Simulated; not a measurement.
in.yaml

```yaml
crystal:
  periodic: [false, false, false]
  atoms:
    - {symbol: Li, position_ang: [0.000000, 0.000000, 0.000000]}
    - {symbol: Li, position_ang: [0.000000, 0.000000, 3.117600]}
basis:
  gaussian: {orbitals: aug-cc-pVTZ}
total_charge: -1
magnetization: {spin_polarized: true, initial_magnetization: 1}
hamiltonian: {xc: {name: SPW92}}
```

```sh
$ dft run in.yaml --threads 1 --pin off --events-out ev --progress --plain --max-ram 2393MiB
```

Log:

```
308 factors; their error is unknown
mean field evaluation 1: about -401.1112 eV, gradient 1.9e0 eV
mean field evaluation 2: about -401.1308 eV, gradient 8.4e-1 eV
mean field evaluation 4: about -401.1493 eV, gradient 8.1e-2 eV
mean field evaluation 8: about -401.1087 eV, gradient 1.9e-3 eV
mean field evaluation 16: about -401.1087 eV, gradient 3.5e-6 eV
mean field evaluation 32: about -400.5551 eV, gradient 1.8e-3 eV
mean field evaluation 64: about -400.2972 eV, gradient 6.0e-1 eV
mean field evaluation 96: about -398.1125 eV, gradient 4.2e0 eV
mean field evaluation 128: about -400.2301 eV, gradient 1.2e-2 eV
mean field -401.10869462 eV, -14.7404726461 hartree, gradient 6.6e-6 eV, S^2 0.772934; 17 other end points of the search recorded, 0 dependent functions left out
reference -401.10872940 eV, -14.7404739241 hartree; 4, 3 occupied and 88, 89 virtual orbitals, 308 factors
Total energy: -401.10872940 eV, -14.7404739241 hartree
```

Ran on 1 thread of Arm Neoverse V1, shared host: 6 s wall, 0.19 GiB peak host memory.
